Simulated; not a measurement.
Program: an electronic-structure code.

input.yaml

```yaml
crystal:
  periodic: [false, false, false]
  atoms:
    - { symbol: H, position_ang: [0.116605, -0.00032, -0.046906] }
    - { symbol: C, position_ang: [1.120206, 0.050809, -0.480409] }
    - { symbol: C, position_ang: [2.240503, 0.108416, -0.964578] }
    - { symbol: "N", position_ang: [-1.834171, -0.088309, 0.789396] }
    - { symbol: H, position_ang: [3.232081, 0.159207, -1.393046] }
    - { symbol: H, position_ang: [-2.698522, -0.52155, 0.396506] }
    - { symbol: H, position_ang: [-2.176601, 0.291747, 1.699038] }
magnetization:
  spin_polarized: true
  initial_magnetization: 1
basis:
  gaussian: { orbitals: def2-SVP }
hamiltonian:
  xc: pbe
  dispersion: d4
neb:
  order_check: false
  images: 1
  f_tol: 0.03
  max_iterations: 8
  climbing: true
  final_atoms:
    - { symbol: H, position_ang: [-0.56603724, -0.93605477, 0.85833264] }
    - { symbol: C, position_ang: [0.53782476, 0.61050391, -0.37196115] }
    - { symbol: C, position_ang: [1.62907565, 0.22545043, -0.81645807] }
    - { symbol: "N", position_ang: [-1.37786948, -0.32436067, 0.71800513] }
    - { symbol: H, position_ang: [2.60879524, 0.06412819, -1.25189137] }
    - { symbol: H, position_ang: [-1.60591916, -0.23630312, -0.27803474] }
    - { symbol: H, position_ang: [-1.22576878, 0.59663604, 1.14200856] }
  initial_path:
    images:
      - { positions_ang: [[0.116605, -0.00032, -0.046906], [1.120206, 0.050809, -0.480409], [2.240503, 0.108416, -0.964578], [-1.834171, -0.088309, 0.789396], [3.232081, 0.159207, -1.393046], [-2.698522, -0.52155, 0.396506], [-2.176601, 0.291747, 1.699038]] }
      - { positions_ang: [[-0.31127322, -0.37640058, 0.34751535], [0.88803932, -0.09217464, -0.29343408], [1.90510273, 0.14715876, -0.86877291], [-1.55785168, -0.3383277, 0.83457471], [2.82202998, 0.36736747, -1.34077999], [-2.14740868, -0.26468684, 0.00776846], [-1.59853744, 0.55706353, 1.31312946]] }
      - { positions_ang: [[-0.56603724, -0.93605477, 0.85833264], [0.53782476, 0.61050391, -0.37196115], [1.62907565, 0.22545043, -0.81645807], [-1.37786948, -0.32436067, 0.71800513], [2.60879524, 0.06412819, -1.25189137], [-1.60591916, -0.23630312, -0.27803474], [-1.22576878, 0.59663604, 1.14200856]] }
  n_images: 5
```

Launched with:

```bash
$ dft run input.yaml --threads 2 --pin off --max-ram 3072MiB --backend cpu --events-out ev --progress --plain --runs-dir out
```

**Question.** What happens when this is run?

**Answer.** The input was rejected before any iteration.

```
Error: YAML parse error: error: line 38 column 3: unknown field `n_images`, expected one of images, spring, climbing, order_check, relax_end_points, f_tol, exx_force_gate, max_iterations, max_displacement, density_extrapolation, optimiser, initial_path, freeze_fraction, magnetization_jump, magnetization_bend, levels_near_fermi, parallel_images, constraints, final_atoms
  --> <input>:38:3
   |
36 |       - { positions_ang: [[-0.31127322, -0.37640058, 0.34751535], […
37 |       - { positions_ang: [[-0.56603724, -0.93605477, 0.85833264], […
38 |   n_images: 5
   |   ^ unknown field `n_images`, expected one of images, spring, climbing, order_check, relax_end_points, f_tol, exx_force_gate, max_iterations, max_displacement, density_extrapolation, optimiser, initial_path, freeze_fraction, magnetization_jump, magnetization_bend, levels_near_fermi, parallel_images, constraints, final_atoms
```

Cost: the PBE-D4/def2-SVP path search behind this (7 atoms in its input) lasted 0.02 s of wall time on 2 threads of Arm Neoverse V2. The host was shared, and the program was a development build.
